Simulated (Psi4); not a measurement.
**SiH2F2 (SMILES F[SiH2]F) at HF/6-311++G(3df,3pd) (density fitting, sweep point 9)**

Aim: the vertical electron affinity of SiH2F2 at HF/6-311++G(3df,3pd) (density fitting, sweep point 9), from 2 runs. 

The results are computed with Psi4 1.11.

## 1. The molecule

SiH2F2: 5 atoms, total charge 0, spin state singlet. SMILES: `F[SiH2]F`. The coordinates come from a PBE0-D4/def2-TZVP relaxation.

Bond lengths: F1–Si2 1.586 Å, Si2–F3 1.586 Å, Si2–H4 1.474 Å, Si2–H5 1.474 Å. Angles: F1–Si2–F3 108.0°, F1–Si2–H4 108.5°, F1–Si2–H5 108.5°, F3–Si2–H4 108.5°, F3–Si2–H5 108.5°, H4–Si2–H5 114.6°.

## 2. A single-point energy at HF/6-311++G(3df,3pd) (density fitting, sweep point 9)

f2h2si.dat reads:

```
memory 1.6 GB

molecule {
  0 1
  F     -1.079010     0.538200     0.980720
  Si    -0.005220    -0.000540    -0.054090
  F      1.247630    -0.520590     0.766910
  H     -0.590470    -1.138740    -0.786300
  H      0.427070     1.121680    -0.907250
  units angstrom
  symmetry c1
}

set basis 6-311++G(3df,3pd)
set reference rhf
set puream true
set scf_type df

E = energy("scf")
```

The run is started by

```sh
$ psi4 -i f2h2si.dat -o f2h2si.out -n 1
```

f2h2si.out:

```text
[...]
  Running in c1 symmetry.
[...]
  Nuclear repulsion =  118.741930693433218
[...]
  Multiplicity = 1
[...]
  Nalpha       = 17
  Nbeta        = 17
[...]
    Number of basis functions: 161
[...]
   @DF-RHF iter   1:  -489.12932523539087   -7.86750e-01   2.70080e-03 ADIIS/DIIS
[...]
   @DF-RHF iter   6:  -489.19389668705981   -5.84290e-07   9.61313e-07 DIIS
[...]
    Orbital Energies [Eh]
    ---------------------
    Doubly Occupied:
       1A    -68.859486     2A    -26.306307     3A    -26.306298
       4A     -6.196839     5A     -4.306017     6A     -4.304981
       7A     -4.303696     8A     -1.616939     9A     -1.598916
      10A     -0.808936    11A     -0.728139    12A     -0.707309
      13A     -0.703262    14A     -0.671719    15A     -0.654698
      16A     -0.597776    17A     -0.501053
[...]
  @DF-RHF Final Energy:  -489.19389668705981
   => Energetics <=
    Nuclear Repulsion Energy =            118.7419306934332184
    One-Electron Energy =                -917.5265304857222191
    Two-Electron Energy =                 309.5907031052291813
    Total Energy =                       -489.1938966870598051
[...]
 Multipole Moments:
 ------------------------------------------------------------------------------------
     Multipole            Electronic (a.u.)      Nuclear  (a.u.)        Total (a.u.)
 ------------------------------------------------------------------------------------
 L = 1.  Multiply by 2.5417464519 to convert [e a0] to [Debye]
 Dipole X            :          0.2486977           -0.3127915           -0.0640939
 Dipole Y            :          0.0259850           -0.0326621           -0.0066771
 Dipole Z            :          2.5777170           -3.2418887           -0.6641716
 Magnitude           :                                                    0.6672905
[...]
```

Wall time 1.4 s (1 thread of AMD EPYC 9R45 (Zen 5), shared host); peak memory 0.29 GiB.

## 3. The doublet anion, same level

f2h2si.inp reads:

```
memory 1.6 GB

molecule system {
  -1 2
  F     -1.079010     0.538200     0.980720
  Si    -0.005220    -0.000540    -0.054090
  F      1.247630    -0.520590     0.766910
  H     -0.590470    -1.138740    -0.786300
  H      0.427070     1.121680    -0.907250
  units angstrom
  symmetry c1
}

set {
  basis 6-311++G(3df,3pd)
  reference uhf
  puream true
  scf_type df
  maxiter 100
}

e_tot = energy("hf")
print_variables()
```

The run is started by

```sh
$ psi4 f2h2si.inp f2h2si.out -n 1
```

f2h2si.out:

```text
[...]
  Running in c1 symmetry.
[...]
  Nuclear repulsion =  118.741930693433218
[...]
  Multiplicity = 2
[...]
  Nalpha       = 18
  Nbeta        = 17
[...]
    Number of basis functions: 161
[...]
   @DF-UHF iter   1:  -489.01663701701125   -6.74062e-01   2.95232e-03 ADIIS/DIIS
[...]
   @DF-UHF iter  10:  -489.13482939538329   -1.37206e-07   3.94424e-07 DIIS
[...]
   @S^2 Observed:                7.505794615E-01
[...]
    Orbital Energies [Eh]
    ---------------------
    Alpha Occupied:
       1A    -68.704766     2A    -26.154393     3A    -26.154384
       4A     -6.041782     5A     -4.151282     6A     -4.150028
       7A     -4.148718     8A     -1.466741     9A     -1.448737
      10A     -0.657409    11A     -0.577477    12A     -0.557673
      13A     -0.552146    14A     -0.520672    15A     -0.505262
      16A     -0.445450    17A     -0.346540    18A      0.058082
    Alpha Virtual:
      19A      0.167286    20A      0.175008    21A      0.185946
      22A      0.211797    23A      0.222584    24A      0.277209
      25A      0.299868    26A      0.377168    27A      0.389354
[...]
  @DF-UHF Final Energy:  -489.13482939538329
   => Energetics <=
    Nuclear Repulsion Energy =            118.7419306934332184
    One-Electron Energy =                -922.6620009074947575
    Two-Electron Energy =                 314.7852408186782327
    Total Energy =                       -489.1348293953832922
  UHF NO Occupations:
  HONO-2 :   16  A 1.9999644
  HONO-1 :   17  A 1.9997800
  HONO-0 :   18  A 1.0000000
  LUNO+0 :   19  A 0.0002200
  LUNO+1 :   20  A 0.0000356
[...]
 Multipole Moments:
 ------------------------------------------------------------------------------------
     Multipole            Electronic (a.u.)      Nuclear  (a.u.)        Total (a.u.)
 ------------------------------------------------------------------------------------
 L = 1.  Multiply by 2.5417464519 to convert [e a0] to [Debye]
 Dipole X            :          0.3969467           -0.3127915            0.0841552
 Dipole Y            :          0.0414259           -0.0326621            0.0087639
 Dipole Z            :          4.1135792           -3.2418887            0.8716905
 Magnitude           :                                                    0.8757872
[...]
```

Wall time 2 s (1 thread of AMD EPYC 9R45 (Zen 5), shared host); peak memory 0.29 GiB.

## 4. What came out

Level: HF/6-311++G(3df,3pd) (density fitting, sweep point 9).

| quantity | value |
| --- | --- |
| singlet SiH2F2: total energy | -489.19390 Eh |
| singlet SiH2F2: dipole moment | 1.70 D |
| singlet SiH2F2: HOMO energy | -13.63 eV |
| singlet SiH2F2: LUMO energy | 1.59 eV |
| singlet SiH2F2: HOMO–LUMO gap | 15.22 eV |
| doublet anion: total energy | -489.13483 Eh |
| doublet anion: HOMO energy (highest over α and β) | 1.58 eV |
| doublet anion: LUMO energy (lowest over α and β) | 4.55 eV |
| doublet anion: ⟨S²⟩ | 0.751 |
| vertical electron affinity (to the doublet anion) | -1.607 eV |

The anion lies 1.61 eV (37 kcal/mol) above the neutral: the electron isn't bound at this level, and such a value depends on the basis. Hartree–Fock misses the correlation that binds many anions. The HOMO (doublet anion) lies at positive energy, 1.58 eV: the electron is unbound at this level or held by a compact basis; values depend on the basis.
